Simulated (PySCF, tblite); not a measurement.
# A complex of ammonia and 2 × acetonitrile

A gas-phase complex of ammonia and 2 × acetonitrile; neutral, singlet. The structure comes from a short search (6 tight-binding starts) and was relaxed by PBE0-D3(BJ)/def2-SVPD; another way of binding may lie lower. No frequency run checks that it is a minimum.

```tsv
part	name	SMILES	atoms	charge	multiplicity
1	ammonia	N	1–4	0	1
2	acetonitrile	CC#N	5–10	0	1
3	acetonitrile	CC#N	11–16	0	1
```

Coordinates in Å:
```
N1     -0.921   -0.726    0.059
H2     -1.744   -0.801   -0.532
H3     -0.220   -0.195   -0.461
H4     -0.554   -1.667    0.171
C5      3.181    2.828   -0.195
C6      2.205    1.859   -0.654
N7      1.417    1.086   -0.998
H8      3.211    3.687   -0.878
H9      2.890    3.162    0.811
H10     4.177    2.368   -0.155
C11    -0.860    1.275    2.698
C12     0.330    2.091    2.565
N13     1.280    2.741    2.448
H14    -0.930    0.566    1.850
H15    -0.823    0.711    3.639
H16    -1.752    1.917    2.704
```

```csv
contact,kind (by geometry),distance (Å),angle (°)
H3···N7,hydrogen bond,2.147,164
H14···N1,C–H hydrogen bond,2.208,174
H9···N13,C–H hydrogen bond,2.334,140
```

Interaction energies are complex less parts, with the parts frozen as they stand in it; counterpoise-corrected, in kcal/mol (PySCF).

Task: How strongly do the parts interact, level by level?

Result: 
```tsv
level	interaction	superposition error removed
wB97M-D3(BJ)/def2-SVPD	-11.69	-2.61
PBE0-D3(BJ)/def2-SVPD	-12.56	-2.46
```

Task: What holds them together? Decompose the wB97M-D3(BJ)/def2-SVPD energy: frozen parts, their antisymmetrised product, then relaxation.

Result: electrostatic -16.5, Pauli repulsion +14.1, orbital relaxation -9.0, dispersion correction -2.9 kcal/mol, which sum to the value before the counterpoise correction; the Pauli term holds the exchange-correlation of the frozen density too. Of the attraction, 58 % is electrostatic, 32 % is orbital relaxation, 10 % is dispersion correction.

The orbital term holds the superposition error of 2.6 kcal/mol.

Task: Are the pair energies additive?

Result: The pairs sum to -10.32 kcal/mol (1–2 -2.2, 1–3 -3.2, 2–3 -4.9); the rest of -1.37 is a many-body strengthening.

The parts were also relaxed and run alone, at the levels used for the complex: shieldings by PBE0/pcSseg-1; core levels by delta-SCF with SCAN, pcX-2 on the ionised atom and pcseg-1 elsewhere, spin-free X2C.

Values alone: N1–H3 bond (Å): 1.016; shielding of H3 (ppm): 31.64; shielding of N7 (ppm): -39.4; shielding of H14 (ppm): 29.50; shielding of N1 (ppm): 266.6; N1 1s core level (eV): 405.54; N7 1s core level (eV): 405.35; C11 1s core level (eV): 292.80.

Task: How do these values change when the complex forms?

Result: 
```csv
property,alone,in the complex,change
N1–H3 bond (Å),1.016,1.021,+0.006
shielding of H3 (ppm),31.64,29.22,-2.41
shielding of N7 (ppm),-39.4,-19.9,+19.6
shielding of H14 (ppm),29.50,25.51,-4.00
shielding of N1 (ppm),266.6,253.1,-13.5
N1 1s core level (eV),405.54,404.87,-0.67
N7 1s core level (eV),405.35,405.05,-0.30
C11 1s core level (eV),292.80,291.71,-1.09
```

The core-hole state of N7 is spin-contaminated (⟨S²⟩ 0.81 against 0.75 for a pure doublet), so that value and differences from it are less sure.
